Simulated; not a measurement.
Two structures of CH4FNO, singlet, reached by relaxing down either side of one saddle point (PBE0-D4/def2-TZVP). Energies are electronic, without zero-point energy. Program: an electronic-structure code. Basis: def2-TZVPP and def2-QZVPP. Cores are frozen in the correlated methods. Extrapolation: Hartree–Fock as exp(−7.88 √X), correlation as X^−2.97. First:

H1  (-1.162, -0.697, 0.432)
O2  (-0.490, -1.313, 0.061)
C3  (0.552, -0.607, -0.317)
H4  (1.341, -1.229, -0.741)
N5  (0.610, 0.656, -0.192)
H6  (-0.712, 1.132, 0.450)
F7  (-1.614, 0.997, 0.834)
H8  (1.474, 1.061, -0.526)
(Å)

Second:

```xyz
8
angstrom
H -1.5170 -0.3132 0.6348
O -0.4565 -1.3079 0.0463
C 0.5231 -0.6684 -0.3115
H 1.3936 -1.1724 -0.7572
N 0.6464 0.6558 -0.2082
H -0.1161 1.1881 0.1931
F -1.9517 0.4972 0.9239
H 1.4784 1.1209 -0.5214
```

(1) Which bonds change from the first to the second?

(2) Give the saddle point's structure and its height above each. (An estimate is asked for; the value comes from the calculation.)

T1 diagnostic: at most 0.016.

Answers

(1) CH₃NO ([NH][CH][OH]) + HF → CH₃NO ([NH2][CH][O]) + HF; bonds formed: H1–F7, N5–H6; bonds broken: H1–O2, H6–F7.

(2) The calculation gives: 0.232 eV above the first and 0.654 eV above the second (CCSD(T) at an estimated basis limit (MP2 extrapolated from triple and quadruple zeta, plus CCSD(T) − MP2 in triple zeta)).
```xyz
8
angstrom
H -1.1971 -0.5298 0.4672
O -0.5394 -1.2663 0.0880
C 0.4996 -0.6141 -0.2946
H 1.3067 -1.2077 -0.7229
N 0.5661 0.6665 -0.1714
H -0.4685 1.0329 0.3307
F -1.5650 0.7789 0.7862
H 1.3978 1.1396 -0.4834
```

Labels in which every atom is bracketed show which atoms are joined, not bond orders.

For scale, one of the runs: CCSD(T)/def2-TZVPP, 180 basis functions, launched by `dft run in.yaml --threads 2 --pin off --events-out ev --progress --plain --max-ram 4352MiB`. Time: 17 s of wall clock on 2 CPU threads of an Intel Xeon 6975P-C; the host was shared. Peak host memory: 2 GiB.
